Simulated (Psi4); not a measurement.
**C2H6S2 (dimethyl disulfide) at MP2/cc-pVDZ**

Aim: the vertical singlet–triplet gap of C2H6S2 (dimethyl disulfide) at MP2/cc-pVDZ, from 2 runs. 

Program for the calculation: Psi4 1.11.

2 further runs of the same task are left out: 2 set aside as unsound or not needed.

## 1. The molecule

C2H6S2: 10 atoms, total charge 0, spin state singlet. As SMILES, `CSSC`. The coordinates come from a PBE0-D4/def2-TZVP relaxation. This is one conformer, not always the lowest.

Bond lengths: C1–S2 1.805 Å, S2–S3 2.027 Å, S3–C4 1.805 Å, C1–H5 1.090 Å, C1–H6 1.089 Å, C1–H7 1.093 Å, C4–H8 1.093 Å, C4–H9 1.090 Å, C4–H10 1.089 Å. Some angles: C1–S2–S3 103.4°, S2–S3–C4 103.4°, S2–C1–H5 111.3°, S2–C1–H6 110.5°, S2–C1–H7 106.2°, S3–C4–H8 106.2°, S3–C4–H9 111.3°, S3–C4–H10 110.6°, H5–C1–H6 110.3°, H5–C1–H7 109.0°.

## 2. The energy at MP2/cc-pVDZ

calc.py

```python
import psi4

psi4.set_memory(1600000000)
psi4.set_num_threads(1)
psi4.core.set_output_file('run.log', False)

m = psi4.geometry("""
C     -1.051300     1.501800    -0.317200
S      0.740400     1.356700    -0.153900
S      0.967800    -0.119700     1.216900
C      0.915200    -1.624600     0.221900
H     -1.485400     0.595200    -0.738400
H     -1.506100     1.726500     0.646700
H     -1.228700     2.332500    -1.004300
H      1.095800    -2.452600     0.911400
H     -0.061400    -1.758100    -0.243200
H      1.696600    -1.608900    -0.536800
units angstrom
symmetry c1
""")

options = {'puream': True, 'e_convergence': 1e-09, 'd_convergence': 1e-08, 'scf_type': 'pk', 'num_frozen_docc': 12, 'mp2_type': 'conv'}
psi4.set_options(options)

e_tot = psi4.energy("mp2/cc-pVDZ", molecule=m)
print('E =', round(e_tot, 9))
```

Started as:

```bash
$ python calc.py
```

run.log, shortened:

```text
[...]
  Running in c1 symmetry.
[...]
  Nuclear repulsion =  223.208564869706038
[...]
  Multiplicity = 1
[...]
  Nalpha       = 25
  Nbeta        = 25
[...]
    Number of basis functions: 94
[...]
   @RHF iter   1:  -874.21779864045902   -4.39840e-01   3.35062e-03 DIIS/ADIIS
[...]
   @RHF iter  10:  -874.29229493288483   -1.69393e-11   9.16833e-09 DIIS
[...]
    Orbital Energies [Eh]
    ---------------------
    Doubly Occupied:
       1A    -91.964709     2A    -91.964703     3A    -11.263543
       4A    -11.263541     5A     -8.968189     6A     -8.968006
       7A     -6.650226     8A     -6.649846     9A     -6.647947
      10A     -6.647866    11A     -6.645787    12A     -6.645783
      13A     -1.091262    14A     -1.011125    15A     -0.905493
      16A     -0.783248    17A     -0.610264    18A     -0.598292
      19A     -0.595804    20A     -0.578023    21A     -0.531654
      22A     -0.488885    23A     -0.436784    24A     -0.354569
      25A     -0.346322
[...]
  @RHF Final Energy:  -874.29229493288483
   => Energetics <=
    Nuclear Repulsion Energy =            223.2085648697060378
    One-Electron Energy =               -1649.7779730082258993
    Two-Electron Energy =                 552.2771132056351462
    Total Energy =                       -874.2922949328848290
[...]
 Multipole Moments:
 ------------------------------------------------------------------------------------
     Multipole            Electronic (a.u.)      Nuclear  (a.u.)        Total (a.u.)
 ------------------------------------------------------------------------------------
 L = 1.  Multiply by 2.5417464519 to convert [e a0] to [Debye]
 Dipole X            :          3.8332607           -4.4607244           -0.6274637
 Dipole Y            :          2.8263064           -3.2889335           -0.4626271
 Dipole Z            :          2.4073187           -2.8013943           -0.3940756
 Magnitude           :                                                    0.8735159
[...]
	SCS-MP2 Total Energy (a.u.)        :  -874.84526537370266
	SOS-MP2 Total Energy (a.u.)        :  -874.84350270486607
	SCSN-MP2 Total Energy (a.u.)       :  -874.52547698096294
[...]
	SOS-PI-MP2 Total Energy (a.u.)     :  -874.88590330271074
[...]
	MP2 Total Energy (a.u.)            :  -874.84879071137630
[...]
```

On the terminal:

```text
E = -874.848790711
```

Run time: 14 s. Hardware: 1 thread of Intel Xeon 6975P-C (Granite Rapids), shared host; peak memory 0.56 GiB.

## 3. The triplet

input.inp

```
memory 1600 MB

molecule m {
  0 3
  C     -1.051300     1.501800    -0.317200
  S      0.740400     1.356700    -0.153900
  S      0.967800    -0.119700     1.216900
  C      0.915200    -1.624600     0.221900
  H     -1.485400     0.595200    -0.738400
  H     -1.506100     1.726500     0.646700
  H     -1.228700     2.332500    -1.004300
  H      1.095800    -2.452600     0.911400
  H     -0.061400    -1.758100    -0.243200
  H      1.696600    -1.608900    -0.536800
  symmetry c1
}

set {
  basis cc-pVDZ
  reference uhf
  puream true
  e_convergence 1e-09
  d_convergence 1e-08
  scf_type pk
  num_frozen_docc 12
  mp2_type conv
  maxiter 200
}

result, w = energy('mp2', return_wfn=True)
print_variables()
```

Started as:

```bash
$ psi4 -i input.inp -o input.out -n 1
```

input.out, shortened:

```text
[...]
  Running in c1 symmetry.
[...]
  Nuclear repulsion =  223.208564869706038
[...]
  Multiplicity = 3
[...]
  Nalpha       = 26
  Nbeta        = 24
[...]
    Number of basis functions: 94
[...]
   @UHF iter   1:  -874.03298518481415   -2.55027e-01   3.29762e-03 DIIS/ADIIS
[...]
   @UHF iter  23:  -874.11905890151718   -1.14824e-11   8.13753e-09 DIIS
[...]
   @S^2 Observed:                2.032619289E+00
[...]
    Orbital Energies [Eh]
    ---------------------
    Alpha Occupied:
       1A    -91.956439     2A    -91.956430     3A    -11.267414
       4A    -11.267410     5A     -8.964808     6A     -8.964717
       7A     -6.654054     8A     -6.653788     9A     -6.644894
      10A     -6.644752    11A     -6.639869    12A     -6.639862
      13A     -1.117215    14A     -1.026051    15A     -0.917566
      16A     -0.822923    17A     -0.627164    18A     -0.608454
      19A     -0.607499    20A     -0.581684    21A     -0.546757
      22A     -0.508282    23A     -0.470500    24A     -0.393542
      25A     -0.380606    26A     -0.176055
    Alpha Virtual:
[...]
  @UHF Final Energy:  -874.11905890151718
   => Energetics <=
    Nuclear Repulsion Energy =            223.2085648697060378
    One-Electron Energy =               -1649.8069390209511766
    Two-Electron Energy =                 552.4793152497278470
    Total Energy =                       -874.1190589015171781
  UHF NO Occupations:
  HONO-2 :   24  A 1.9912343
  HONO-1 :   25  A 1.0000000
[...]
 Multipole Moments:
 ------------------------------------------------------------------------------------
     Multipole            Electronic (a.u.)      Nuclear  (a.u.)        Total (a.u.)
 ------------------------------------------------------------------------------------
 L = 1.  Multiply by 2.5417464519 to convert [e a0] to [Debye]
 Dipole X            :          3.7217769           -4.4607244           -0.7389474
 Dipole Y            :          2.7441022           -3.2889335           -0.5448313
 Dipole Z            :          2.3373242           -2.8013943           -0.4640701
 Magnitude           :                                                    1.0287106
[...]
	SCS-MP2 Total Energy (a.u.)        :  -874.66580055274915
	SOS-MP2 Total Energy (a.u.)        :  -874.62010665163893
	SCSN-MP2 Total Energy (a.u.)       :  -874.36032269937914
[...]
	SOS-PI-MP2 Total Energy (a.u.)     :  -874.70361460999254
[...]
	MP2 Total Energy (a.u.)            :  -874.67368039661596
[...]
```

Wall time 23 s (1 thread of Intel Xeon 6975P-C (Granite Rapids), shared host); peak memory 0.56 GiB.

## 4. Results

Level: MP2/cc-pVDZ, 12 core orbitals frozen.

```
                                                           quantity          value
                                              singlet: total energy  -874.84879 Eh
                       singlet: HOMO energy (Hartree–Fock orbitals)       -9.42 eV
                       singlet: LUMO energy (Hartree–Fock orbitals)        4.08 eV
                     singlet: HOMO–LUMO gap (Hartree–Fock orbitals)       13.50 eV
              singlet: correlation energy (12 core orbitals frozen)     -556.5 mEh
                                              triplet: total energy  -874.67368 Eh
triplet: HOMO energy (Hartree–Fock orbitals) (highest over α and β)       -4.79 eV
 triplet: LUMO energy (Hartree–Fock orbitals) (lowest over α and β)       -0.49 eV
              triplet: correlation energy (12 core orbitals frozen)     -554.6 mEh
                         triplet: ⟨S²⟩ of the reference determinant          2.033
                   vertical energy of the triplet above the singlet       4.765 eV
```

At this shape the triplet lies 4.76 eV (110 kcal/mol) above the singlet.
